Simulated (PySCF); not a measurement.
Gas-phase reaction: 4 CH₃OCH₃ + C₄H₈ (1-butene) ⇌ 2 O₂ + 4 C₃H₈

Energies from PySCF, thermal terms from the rigid-rotor harmonic-oscillator model, ideal gas at 1 bar. The comparison is the NASA 1993 polynomial table, which mixes measured and estimated data. † marks an energy on the PBE0/def2-TZVP geometry and frequencies. MP2 freezes the core. Open shells (unrestricted): O₂ (multiplicity 3); the rest are closed-shell singlets. MP2 isn't extrapolated to the basis-set limit.

M06-2X/def2-TZVP† gives ΔH°(298 K) = 341.7 kJ.

### Question
What does MP2/def2-SVP† give, and where does the table lie?

### Answer
MP2/def2-SVP†: 228.8 kJ. Table: 318.3 kJ.
